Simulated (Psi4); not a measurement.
# wB97M-V/def2-SVPD run of HNO3 (nitric acid)

What is the energy change on altering one bond length of HNO3 (nitric acid) at wB97M-V/def2-SVPD? 

The results are computed with Psi4 1.11.

## (1) The system as given

The species is HNO3 (5 atoms), meant as a singlet with charge 0. SMILES: `O=[N+]([O-])O`. The coordinates come from a PBE0-D4/def2-TZVP relaxation. This is one conformer, not always the lowest.

Bond lengths: O1–N2 1.186 Å, N2–O3 1.201 Å, N2–O4 1.385 Å, O4–H5 0.970 Å. Angles: O1–N2–O3 130.2°, O1–N2–O4 114.2°, O3–N2–O4 115.7°, N2–O4–H5 103.1°.

## (2) A single-point energy at wB97M-V/def2-SVPD

The input, calc.py:

```python
import psi4

psi4.set_memory(2200000000)
psi4.set_num_threads(1)
psi4.set_output_file('output.dat', False)

molecule = psi4.geometry("""
0 1
O      1.317870    -0.315800     0.746500
N      0.253090    -0.279730     0.226190
O     -0.596440    -1.123960     0.141450
O     -0.044080     0.932950    -0.373960
H     -0.930440     0.786540    -0.740170
symmetry c1
""")

psi4.set_options({
    'basis': 'def2-SVPD',
    'puream': True,
    'e_convergence': 1e-09,
    'd_convergence': 1e-08,
    'scf_type': 'pk',
    'dft_radial_points': 99,
    'dft_spherical_points': 590,
})

E = psi4.energy('wb97m-v')
print(f'total energy {E:.8f} hartree = {E * 27.211386:.5f} eV')
```

On the command line:

```bash
$ python calc.py
```

output.dat:

```text
[...]
  Running in c1 symmetry.
[...]
  Nuclear repulsion =  127.635963317852969
[...]
  Multiplicity = 1
[...]
  Nalpha       = 16
  Nbeta        = 16
[...]
    Number of basis functions: 97
[...]
   @RKS iter   1:  -280.35576859685301    1.23017e-02   8.91869e-03 DIIS/ADIIS
[...]
   @RKS iter  12:  -280.62150229879364   -1.42109e-11   7.29270e-09 DIIS
[...]
    Orbital Energies [Eh]
    ---------------------
    Doubly Occupied:
       1A    -19.461822     2A    -19.428083     3A    -19.426749
       4A    -14.852843     5A     -1.449307     6A     -1.258271
       7A     -1.226927     8A     -0.837350     9A     -0.730939
      10A     -0.722164    11A     -0.683902    12A     -0.611482
      13A     -0.503551    14A     -0.484669    15A     -0.464058
      16A     -0.449500
[...]
  @RKS Final Energy:  -280.62150229879364
   => Energetics <=
    Nuclear Repulsion Energy =            127.6359633178529691
    One-Electron Energy =                -636.3632430917936063
    Two-Electron Energy =                 251.8613240570073799
    DFT Exchange-Correlation Energy =     -23.8856947876404035
    Empirical Dispersion Energy =           0.0000000000000000
    VV10 Nonlocal Energy =                  0.1301482057799722
    Total Energy =                       -280.6215022987936436
[...]
 Multipole Moments:
 ------------------------------------------------------------------------------------
     Multipole            Electronic (a.u.)      Nuclear  (a.u.)        Total (a.u.)
 ------------------------------------------------------------------------------------
 L = 1.  Multiply by 2.5417464519 to convert [e a0] to [Debye]
 Dipole X            :          0.3993986           -1.0722097           -0.6728111
 Dipole Y            :         -0.4556645            0.9049172            0.4492527
 Dipole Z            :          0.3623557           -0.8523968           -0.4900410
 Magnitude           :                                                    0.9458557
[...]
```

The script printed:

```text
total energy -280.62150230 hartree = -7636.10002 eV
```

Wall time 2 min (1 thread of Intel Xeon Platinum 8259CL at 2.50GHz (Skylake/Cascade Lake), shared host); peak memory 1.1 GiB.

## (3) The distorted shape, same level

The input, hno3.xyz:

```xyz
5
HNO3
O      1.997491     0.359581     0.814292
N      0.932711     0.395651     0.293982
O     -0.596440    -1.123960     0.141450
O      0.635541     1.608331    -0.306168
H     -0.250819     1.461921    -0.672378
```

The input, calc.py:

```python
import psi4

psi4.set_memory('2200 MB')
psi4.set_num_threads(1)
psi4.core.set_output_file('run.log', False)

with open('hno3.xyz') as f:
    atoms = ''.join(f.readlines()[2:])
molecule = psi4.geometry('0 1\n' + atoms + 'symmetry c1\nno_reorient\nno_com')

psi4.set_options({
    'basis': 'def2-SVPD',
    'puream': True,
    'e_convergence': 1e-09,
    'd_convergence': 1e-08,
    'scf_type': 'pk',
    'dft_radial_points': 99,
    'dft_spherical_points': 590,
})

e_tot = psi4.energy("wb97m-v")
print('E =', round(e_tot, 9))
```

On the command line:

```bash
$ python calc.py
```

run.log:

```text
[...]
  Running in c1 symmetry.
[...]
  Nuclear repulsion =  107.356647929941602
[...]
  Multiplicity = 1
[...]
  Nalpha       = 16
  Nbeta        = 16
[...]
    Number of basis functions: 97
[...]
   @RKS iter   1:  -279.72006199799978   -3.27976e-01   1.18680e-02 DIIS/ADIIS
[...]
   @RKS iter  19:  -280.44581321829060   -5.11591e-13   4.27363e-09 DIIS
[...]
    Orbital Energies [Eh]
    ---------------------
    Doubly Occupied:
       1A    -19.491694     2A    -19.485642     3A    -19.432035
       4A    -14.798366     5A     -1.408309     6A     -1.247338
       7A     -1.009438     8A     -0.862526     9A     -0.742298
      10A     -0.685594    11A     -0.681742    12A     -0.584386
      13A     -0.516796    14A     -0.449149    15A     -0.426774
      16A     -0.425636
[...]
  @RKS Final Energy:  -280.44581321829060
   => Energetics <=
    Nuclear Repulsion Energy =            107.3566479299416017
    One-Electron Energy =                -596.2683347726928105
    Two-Electron Energy =                 231.9978117354088454
    DFT Exchange-Correlation Energy =     -23.6640347650866048
    Empirical Dispersion Energy =           0.0000000000000000
    VV10 Nonlocal Energy =                  0.1320966541384162
    Total Energy =                       -280.4458132182905956
[...]
 Multipole Moments:
 ------------------------------------------------------------------------------------
     Multipole            Electronic (a.u.)      Nuclear  (a.u.)        Total (a.u.)
 ------------------------------------------------------------------------------------
 L = 1.  Multiply by 2.5417464519 to convert [e a0] to [Debye]
 Dipole X            :        -42.7477953           42.6528081           -0.0949872
 Dipole Y            :        -19.8694969           20.7550397            0.8855428
 Dipole Z            :        -12.8185298           12.4383437           -0.3801861
 Magnitude           :                                                    0.9683750
[...]
```

On the terminal:

```text
E = -280.445813218
```

Wall time 3 min (1 thread of Intel Xeon Platinum 8259CL at 2.50GHz (Skylake/Cascade Lake), shared host); peak memory 1.4 GiB.

## (4) What came out

Level: wB97M-V/def2-SVPD.

| quantity | value |
| --- | --- |
| first shape: total energy | -280.62150 Eh |
| first shape: dipole moment | 2.40 D |
| first shape: HOMO energy | -12.23 eV |
| first shape: LUMO energy | 0.11 eV |
| first shape: HOMO–LUMO gap | 12.34 eV |
| distorted shape: total energy | -280.44581 Eh |
| distorted shape: dipole moment | 2.46 D |
| distorted shape: HOMO energy | -11.58 eV |
| distorted shape: LUMO energy | -2.78 eV |
| distorted shape: HOMO–LUMO gap | 8.80 eV |
| energy change with the N2–O3 bond stretched from 1.201 to 2.161 Å | 4.781 eV |

With the N2–O3 bond stretched from 1.201 to 2.161 Å the energy rises by 4.78 eV (461 kJ/mol). The first shape isn't relaxed at this level, so the change isn't measured from a minimum. A restricted reference can't describe the breaking bond well at this length.
